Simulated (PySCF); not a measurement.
A species of formula C5H10O has this rotational fingerprint, computed with PBE0-D3(BJ)/def2-SVP geometry optimisation, gas phase (PySCF):

| Property | Result |
| --- | --- |
| Rotational constants | A = 10153, B = 1533, C = 1440 MHz |
| Dipole components | \|μa\| = 0.01 D, \|μb\| = 0.94 D, \|μc\| = 0.32 D |
| Inertial defect | -28.42 u·Å² |
| κ | -0.98 |

Task: Which structure is it? (One computed conformer of each.)
A. `[CH3:1][CH2:2]/[CH:3]=[CH:4]/[O:5][CH3:6]` with C1–C2–C3–C4 -118°, C3–C4–O5–C6 -1°
B. `[CH3:1][C@H:2]1[CH2:3][CH2:4][O:5][CH2:6]1` with C1–C2–C3–C4 142°, C2–C3–C4–O5 6°, C3–C4–O5–C6 -29°, C4–O5–C6–C2 42° (3-methyltetrahydrofuran)
C. `[OH:1][CH:2]1[CH2:3][CH2:4][CH2:5][CH2:6]1` with H–O1–C2–C3 -171°, O1–C2–C3–C4 77°, C2–C3–C4–C5 24°, C3–C4–C5–C6 2°, C4–C5–C6–C2 -27°
D. `[CH2:1]=[CH:2][O:3][CH:4]([CH3:5])[CH3:6]` with C1–C2–O3–C4 1°, C2–O3–C4–C5 -158°

Result: A. It is CC/C=C/OC, a near-prolate asymmetric top, point group C1. The candidates at the same level (rigid rotor, commonest isotopes):

```csv
SMILES,A (MHz),B (MHz),C (MHz),μa (D),μb (D),μc (D),Δ (u·Å²),point group,rotor
C[C@H]1CCOC1,6706,3070,2338,1.30,0.91,0.23,-23.83,C1,asymmetric top
OC1CCCC1,5016,3654,2948,0.08,1.20,0.78,-67.66,–,asymmetric top
C=COC(C)C,6315,2440,2041,0.72,0.58,0.44,-39.49,C1,asymmetric top
CC/C=C/OC,10153,1533,1440,0.01,0.94,0.32,-28.42,C1,near-prolate asymmetric top
```

`OC1CCCC1` has B 138 % too high; `C=COC(C)C` has B 59 % too high; `C[C@H]1CCOC1` has B 100 % too high. No structure here is proved a minimum.

Time and hardware: 4 timed runs behind this (PBE0-D3(BJ)/def2-SVP geometry optimisation; inputs of 16 atoms) took 32 to 58 s of wall time each, on one thread (processor not recorded).
